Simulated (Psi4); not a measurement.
**UHF/jun-cc-pVDZ (sfX2C, density fitting) run of C2H3O (SMILES [CH2]C=O)**

What is the vertical ionisation energy of C2H3O at UHF/jun-cc-pVDZ (sfX2C, density fitting)? 

The calculation is run with Psi4 1.11.

1 further run of the same task is left out (it didn't finish).

**1. The structure to begin with**

The species is C2H3O (6 atoms), meant as a doublet with charge 0. SMILES: `[CH2]C=O`. The coordinates come from a PBE0-D4/def2-TZVP relaxation.

Bond lengths: C1–C2 1.420 Å, C2–O3 1.226 Å, C1–H4 1.083 Å, C1–H5 1.083 Å, C2–H6 1.106 Å. Angles: C1–C2–O3 123.0°, C1–C2–H6 116.8°, O3–C2–H6 120.2°, C2–C1–H4 119.2°, C2–C1–H5 121.2°, H4–C1–H5 119.6°.

**2. The polarisability at UHF/jun-cc-pVDZ (sfX2C, density fitting)**

Contents of c2h3o.xyz:

```xyz
6
C2H3O
C     -0.483100     0.229300    -0.482100
C      0.492600    -0.230000     0.442100
O      0.261700    -1.089200     1.286000
H     -1.481200    -0.191000    -0.450100
H     -0.245800     0.990500    -1.215600
H      1.497900     0.226500     0.373600
```

Contents of job.py:

```python
import psi4

psi4.set_memory(1600000000)
psi4.set_num_threads(1)
psi4.set_output_file('psi4.out', False)

with open('c2h3o.xyz') as f:
    atoms = ''.join(f.readlines()[2:])
molecule = psi4.geometry('0 2\n' + atoms + '')

psi4.set_options(dict(basis='jun-cc-pVDZ', reference='uhf', scf_type='df', relativistic='x2c'))

energy_value = psi4.properties('scf', properties=['dipole_polarizabilities'])
print('E =', round(energy_value, 9))
```

Started as:

```bash
$ python job.py
```

psi4.out:

```text
[...]
  Running in c1 symmetry.
[...]
  Nuclear repulsion =   63.819195237611453
[...]
  Multiplicity = 2
[...]
  Nalpha       = 12
  Nbeta        = 11
[...]
    Number of basis functions: 69
[...]
    WARNING: The X2C and Dirac Hamiltonians have substatially different eigenvalues!
             This is probably caused by the recontraction of the basis set.
[...]
   @DF-UHF iter   1:  -152.29527165662063   -8.52008e-01   5.89604e-03 DIIS/ADIIS
[...]
   @DF-UHF iter  12:  -152.39612485717311   -4.15447e-08   6.10162e-07 DIIS
[...]
   @S^2 Observed:                9.130759679E-01
[...]
    Orbital Energies [Eh]
    ---------------------
    Alpha Occupied:
       1A    -20.620078     2A    -11.323175     3A    -11.284334
       4A     -1.436085     5A     -1.041942     6A     -0.801572
       7A     -0.697510     8A     -0.653695     9A     -0.623824
      10A     -0.586127    11A     -0.463349    12A     -0.420670
    Alpha Virtual:
      13A      0.064607    14A      0.077973    15A      0.097467
      16A      0.101510    17A      0.114644    18A      0.120040
      19A      0.136439    20A      0.204273    21A      0.229193
      22A      0.237869    23A      0.276813    24A      0.285490
      25A      0.305536    26A      0.321570    27A      0.361601
[...]
  @DF-UHF Final Energy:  -152.39612485717311
   => Energetics <=
    Nuclear Repulsion Energy =             63.8191952376114529
    One-Electron Energy =                -333.3170005309083308
    Two-Electron Energy =                 117.1016804361237718
    Total Energy =                       -152.3961248571731062
  UHF NO Occupations:
  HONO-2 :   10  A 1.9973354
  HONO-1 :   11  A 1.9209085
[...]
 Multipole Moments:
 ------------------------------------------------------------------------------------
     Multipole            Electronic (a.u.)      Nuclear  (a.u.)        Total (a.u.)
 ------------------------------------------------------------------------------------
 L = 1.  Multiply by 2.5417464519 to convert [e a0] to [Debye]
 Dipole X            :          0.4696230           -0.4799883           -0.0103653
 Dipole Y            :         -1.2655511            2.0303630            0.7648120
 Dipole Z            :          1.5914112           -2.4354755           -0.8440643
 Magnitude           :                                                    1.1390739
[...]
```

On the terminal:

```text
E = -152.396124857
```

Run time: 2.8 s. Hardware: 1 thread of Intel Xeon 6975P-C (Granite Rapids), shared host; peak memory 0.21 GiB.

**3. The singlet cation, same level**

Contents of calc.in:

```
memory 1.6 GB

molecule {
  1 1
  C     -0.483100     0.229300    -0.482100
  C      0.492600    -0.230000     0.442100
  O      0.261700    -1.089200     1.286000
  H     -1.481200    -0.191000    -0.450100
  H     -0.245800     0.990500    -1.215600
  H      1.497900     0.226500     0.373600
}

set globals {
  reference uhf
  scf_type df
  relativistic x2c
}

properties("hf/jun-cc-pVDZ", properties=['dipole_polarizabilities'])
```

Started as:

```bash
$ psi4 -i calc.in -o calc.out -n 1
```

calc.out:

```text
[...]
  Running in c1 symmetry.
[...]
  Nuclear repulsion =   63.819195237611453
[...]
  Multiplicity = 1
[...]
  Nalpha       = 11
  Nbeta        = 11
[...]
    Number of basis functions: 69
[...]
    WARNING: The X2C and Dirac Hamiltonians have substatially different eigenvalues!
             This is probably caused by the recontraction of the basis set.
[...]
   @DF-UHF iter   1:  -151.93963779084930   -4.96374e-01   5.54511e-03 ADIIS/DIIS
[...]
   @DF-UHF iter   9:  -152.02731663734139   -3.48701e-08   5.23695e-07 DIIS
[...]
   @S^2 Observed:                3.552713679E-14
[...]
    Orbital Energies [Eh]
    ---------------------
    Alpha Occupied:
       1A    -20.910794     2A    -11.680154     3A    -11.608641
       4A     -1.682845     5A     -1.338002     6A     -1.091303
       7A     -0.996664     8A     -0.945007     9A     -0.886792
      10A     -0.786363    11A     -0.733448
    Alpha Virtual:
      12A     -0.313864    13A     -0.106406    14A     -0.082590
      15A     -0.082099    16A     -0.064550    17A     -0.058626
      18A     -0.030625    19A     -0.029882    20A      0.003946
      21A      0.029090    22A      0.057046    23A      0.077059
      24A      0.100230    25A      0.113029    26A      0.134420
[...]
  @DF-UHF Final Energy:  -152.02731663734139
   => Energetics <=
    Nuclear Repulsion Energy =             63.8191952376114529
    One-Electron Energy =                -326.3729795121280972
    Two-Electron Energy =                 110.5264676371752586
    Total Energy =                       -152.0273166373414142
  UHF NO Occupations:
  HONO-2 :    9  A 2.0000000
  HONO-1 :   10  A 2.0000000
[...]
 Multipole Moments:
 ------------------------------------------------------------------------------------
     Multipole            Electronic (a.u.)      Nuclear  (a.u.)        Total (a.u.)
 ------------------------------------------------------------------------------------
 L = 1.  Multiply by 2.5417464519 to convert [e a0] to [Debye]
 Dipole X            :         -0.1370959           -0.4799883           -0.6170842
 Dipole Y            :         -0.5675126            2.0303630            1.4628504
 Dipole Z            :          0.5638922           -2.4354755           -1.8715832
 Magnitude           :                                                    2.4542917
[...]
```

It took 2.1 s on 1 thread of Intel Xeon 6975P-C (Granite Rapids), shared host; peak memory 0.21 GiB.

**4. Results**

Level: UHF/jun-cc-pVDZ (sfX2C, density fitting).

```
                                          quantity          value
                       doublet C2H3O: total energy  -152.39612 Eh
                      doublet C2H3O: dipole moment         2.90 D
 doublet C2H3O: HOMO energy (highest over α and β)      -11.45 eV
  doublet C2H3O: LUMO energy (lowest over α and β)        1.11 eV
                               doublet C2H3O: ⟨S²⟩          0.913
         doublet C2H3O: mean static polarisability     25.9 bohr³
                      singlet cation: total energy  -152.02732 Eh
                       singlet cation: HOMO energy      -19.96 eV
                       singlet cation: LUMO energy       -8.54 eV
                     singlet cation: HOMO–LUMO gap       11.42 eV
        singlet cation: mean static polarisability     21.5 bohr³
vertical ionisation energy (to the singlet cation)      10.036 eV
```

In words: Removing an electron at fixed nuclei costs 10.04 eV (968 kJ/mol). Only the singlet of the ionised species was computed; a triplet could lie lower. ⟨S²⟩ (doublet C2H3O) is 0.91 where a pure doublet has 0.75: the reference is spin-contaminated.
